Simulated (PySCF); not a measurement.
Cartesian coordinates (Å):
```xyz
1

Cl     0.0000     0.0000     0.0000
```
Charge 0, spin multiplicity 2.

Task: Predict the dipole moment, total energy and highest occupied spin orbital from PySCF with TPSS-D3(BJ)/def2-TZVP.

Result: 
The dipole moment comes out as 0.00 D and the total energy is -12521.84 eV. The highest occupied spin orbital comes out as -8.20 eV.
